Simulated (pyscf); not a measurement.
`[NH2][Si]([SiH3])([SiH3])[SiH3]` + `[FH]` → `[NH2][Si]([SiH3])([SiH3])[SiH2][F]` + `[H][H]`, a four-centre exchange (singlet surface; H–Si, F–H broken, F–Si, H–H formed). Structures and frequencies: ωB97X-D3(BJ)/def2-SVP in PySCF. Energies in kJ/mol from the separated reactants.

Small-basis levels: PySCF, no dispersion term, spherical d functions. AM1 to PM7: differences of heats of formation from MOPAC, which are fitted to 298 K values and so differ in kind from electronic energies by zero-point and thermal terms. Cost: rough CPU time at the saddle relative to B3LYP/6-31G*, from one job on a shared machine.

```
level                   barrier  reaction energy        cost
----------------------  -------  ---------------  ----------
MP2/6-31G*                131.8           -144.0         0.2
SVWN5/6-31G*                  ?           -135.3           1
PBE/6-31G*                 72.3           -136.3           2
B3LYP/LANL2DZ             170.6            -58.5         0.5
PBE/def2-SVP               76.8            -98.5           2
B3LYP/def2-SVP                ?           -102.7           1
AM1                       408.6            -62.8           –
ωB97M-D3(BJ)/def2-TZVP        ?           -100.7           –
```

**Question.** Fill in the missing entries.

**Answer.** 
- SVWN5/6-31G*, barrier: 31.0
- B3LYP/def2-SVP, barrier: 110.0
- ωB97M-D3(BJ)/def2-TZVP, barrier: 120.4

Against the last row the barrier runs from -89.4 (SVWN5/6-31G*) to +288.2 kJ/mol (AM1). ωB97M-D3(BJ)/def2-TZVP has limits of its own. On the reactant side the descent ends in a complex (not fully relaxed), 19.7 kJ/mol under the separated species and 142.2 kJ/mol under the saddle at ωB97X-D3(BJ)/def2-TZVP. At the saddle there is also a short H–Si contact that neither side keeps. H₂N–Si(SiH₃)(SiH₃)–SiH₃ lies 53.0 kJ/mol over its isomer H₃Si–NH–SiH(SiH₃)–SiH₃ (electronic energy, ωB97M-D3(BJ)/def2-TZVP). This is the saddle that the search found; another between the same sides may lie lower.
